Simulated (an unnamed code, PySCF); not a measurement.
Molecule: sum formula Si2H2F3, charge 0, multiplicity 2. It need not be the lowest isomer of its formula. 
Coordinates optimised at B3LYP-D3(BJ)/def2-TZVP (unnamed code):
SMILES: F[SiH2][Si](F)F
```xyz
7

F     -2.1421     0.8886    -0.6285
Si    -1.3849    -0.2534     0.2115
Si     0.9378    -0.0862    -0.3517
F      1.6664    -1.3699     0.2880
F      1.5649     1.1872     0.4003
H     -1.8907    -1.5723    -0.2244
H     -1.6536    -0.0265     1.6496
```
Charge 0, spin multiplicity 2.


Wanted: enthalpy of formation at 298 K (from the atomisation energy, B3LYP-D3(BJ)/def2-TZVP harmonic zero-point and thermal terms from PySCF, and the atoms' enthalpies of formation in the G2/97 table, which holds older values for B and Si; no spin-orbit terms, and no core term in the frozen-core levels), in eV. Valence correlation only, unless marked. UHF or UKS for open shells. Spin-orbit coupling is left out. Non-relativistic. The coupled-cluster limit lacks core correlation, which all-electron functionals hold. CBS marks a two-point X^-3 extrapolation of the correlation energy; Hartree-Fock from the larger set.

| level | program | enthalpy of formation at 298 K (eV) | minus last row |
|---|---|---|---|
| PBE0-D3(BJ)/def2-TZVPD | unnamed code + dftd3 | -9.25 | 0.60 |
| B2GP-PLYP-D3(BJ)/def2-TZVPD | unnamed code + dftd3 | -9.44 | 0.41 |
| B2GP-PLYP/def2-TZVPD | unnamed code | -9.30 | 0.55 |
| B2PLYP-D3(BJ)/def2-TZVPD | unnamed code + dftd3 | -9.44 | 0.41 |
| RPA@PBE/cc-pV(T+d)Z | unnamed code | -7.02 | 2.83 |
| CCSD/STO-3G | unnamed code | -4.61 | 5.24 |
| CCSD(T)/CBS(cc-pV(T+d)Z,cc-pV(Q+d)Z) | unnamed code | -9.85 | 0.00 |
